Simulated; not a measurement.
in.yaml

```yaml
crystal:
  periodic: [false, false, false]
  atoms:
    - {symbol: C, position_ang: [0.000000, 0.000000, 0.178426]}
    - {symbol: C, position_ang: [0.000000, 1.478187, -0.034369]}
    - {symbol: C, position_ang: [1.280147, -0.739093, -0.034369]}
    - {symbol: C, position_ang: [-1.280147, -0.739093, -0.034369]}
    - {symbol: H, position_ang: [0.000000, 1.731496, -1.107295]}
    - {symbol: H, position_ang: [-0.887043, 1.945769, 0.404062]}
    - {symbol: H, position_ang: [0.887043, 1.945769, 0.404062]}
    - {symbol: H, position_ang: [1.499520, -0.865748, -1.107295]}
    - {symbol: H, position_ang: [2.128607, -0.204683, 0.404062]}
    - {symbol: H, position_ang: [1.241564, -1.741086, 0.404062]}
    - {symbol: H, position_ang: [-1.499520, -0.865748, -1.107295]}
    - {symbol: H, position_ang: [-1.241564, -1.741086, 0.404062]}
    - {symbol: H, position_ang: [-2.128607, -0.204683, 0.404062]}
basis:
  gaussian: {orbitals: cc-pVTZ}
magnetization: {spin_polarized: true, initial_magnetization: 1}
hamiltonian: {xc: {name: PBE-QIDH}}
correlation: {electrons: outside_noble_gas}
```

```sh
$ dft run in.yaml --threads 5 --pin off --events-out ev --progress --plain --max-ram 130560MiB --backend cuda --devices 0, --max-vram 75GiB
```

The program prints:

```
1372 factors; integrals over basis functions are off by at most 1.2e-3 eV
mean field evaluation 1: about -4277.5915 eV, gradient 3.0e1 eV
mean field evaluation 2: about -4277.7344 eV, gradient 3.0e1 eV
mean field evaluation 4: about -4282.2491 eV, gradient 2.3e0 eV
mean field evaluation 8: about -4282.2986 eV, gradient 2.7e-1 eV
mean field evaluation 16: about -4282.2997 eV, gradient 2.9e-4 eV
mean field -4282.29971358 eV, -157.3716118269 hartree, gradient 2.9e-6 eV, S^2 0.759009; 0 other end points of the search recorded, 0 dependent functions left out
4 core orbitals not correlated: weight in the atoms' cores, before any rotation towards them, 1.000 or more for the frozen orbitals, at most 0.000 for the correlated occupied ones
reference -4282.29972589 eV, -157.3716122795 hartree; 13, 12 occupied and 229, 230 virtual orbitals, 1372 factors
second order -20.81659740 eV of doubles, -0.00000000 eV of singles
Total energy: -4289.23859169 eV, -157.6266108943 hartree
```

Ran on 5 threads of AMD EPYC 7R13 with a whole H100 80 GB, shared host: 2.3 s wall, 1.1 GiB peak host memory.
